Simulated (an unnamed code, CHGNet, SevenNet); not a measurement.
Cs2AgBiBr6 (Fm-3m, No. 225): formation enthalpy by level of theory

No measured value is used here.

```csv
level (code),value (eV/atom)
CHGNet 0.3.0 (CHGNet),-1.480
SevenNet-0 (SevenNet),-1.154
SevenNet-l3i5 (SevenNet),-1.156
LDA (unnamed code),-1.120
PBE (unnamed code),-1.145
PBEsol (unnamed code),-1.124
PBE-D3(BJ) (unnamed code),-1.144
PBE-D4 (unnamed code),-1.117
```

Density-functional levels without +SOC have no spin–orbit coupling, which shifts binding energies of heavy elements. CHGNet 0.3.0: the energies of CHGNet 0.3.0 hold corrections fitted to measured formation enthalpies. CHGNet 0.3.0, SevenNet-0, SevenNet-l3i5, LDA, PBE, PBEsol, PBE-D3(BJ), PBE-D4: bromine's reference phase is solid Br2, while the standard state of thermochemical tables is the liquid. The values are static 0 K energies, with no zero-point or thermal part. Each level is taken at its own relaxed cell. With PBE-D4, a distance in a relaxed structure lies near a switch of the dispersion term, which can move the cell. The unnamed code's density-functional and Hartree–Fock values are scalar-relativistic unless marked +SOC, with PAW data made under PBE.

Machine-learned potentials (CHGNet 0.3.0, SevenNet-0, SevenNet-l3i5) are trained on DFT data, which may include these solids.

The unnamed code is a quantum-chemistry and plane-wave program.
